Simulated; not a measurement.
# Zr (ω phase, P6/mmm, No. 191, 3 atoms in the cell): properties by level of theory

```
level (code)           lattice parameter a (Å)  lattice parameter c (Å)
---------------------  -----------------------  -----------------------
PBEsol                          4.976                    3.107
PBE-D3(BJ)                      4.977                    3.104
rVV10                           5.073                    3.152
r²SCAN-D4                       5.034                    3.151
r²SCAN+rVV10                    5.025                    3.145
```

The program's density-functional and Hartree–Fock values are scalar-relativistic unless marked +SOC, with PAW data made under PBE.

The computed numbers hold no vibrational or temperature effects.

The ω phase is the form that zirconium takes under pressure; at ambient conditions the stable form is hexagonal close-packed.

The program is a code for electronic structure.
